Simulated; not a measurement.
Species: CHN, charge 0, multiplicity 3. 
Coordinates optimised at B3LYP-D3(BJ)/def2-TZVP:
```
C
N 1 1.2789
H 1 1.1100 2 120.81
```
Charge 0, spin multiplicity 3.

Total electronic energies in hartree. Conventions: valence correlation only, UHF/UKS for unpaired electrons, spin-orbit terms neglected. Non-relativistic unless marked X2C. CBS marks a two-point X^-3 extrapolation of the correlation energy; Hartree-Fock from the larger set.

| level | program | energy (Eh) |
|---|---|---|
| HF/def2-TZVPPD | unnamed code | ? |
| CAM-B3LYP-D4/def2-TZVPD | unnamed code + dftd4 | -93.24446 |
| LC-wPBE-D4/def2-TZVPD | unnamed code + dftd4 | -93.22023 |
| B2GP-PLYP-D4/def2-TZVPD | unnamed code + dftd4 | ? |
| MP2/aug-cc-pVDZ | unnamed code | -92.99073 |
| MP2/CBS(def2-TZVPPD,def2-QZVPPD) | unnamed code | -93.0943 |
| RI-MP2/def2-QZVPPD | unnamed code | ? |
| X2C-CCSD(T)/cc-pVTZ-DK | unnamed code | -93.14297 |
| CCSD(T)/CBS(aug-cc-pVTZ,aug-cc-pVQZ) | unnamed code | -93.1369 |

**Question.** What belongs in the gaps?

**Answer.** 
- HF/def2-TZVPPD, energy (Eh): -92.78067
- B2GP-PLYP-D4/def2-TZVPD, energy (Eh): -93.19292
- RI-MP2/def2-QZVPPD, energy (Eh): -93.07998
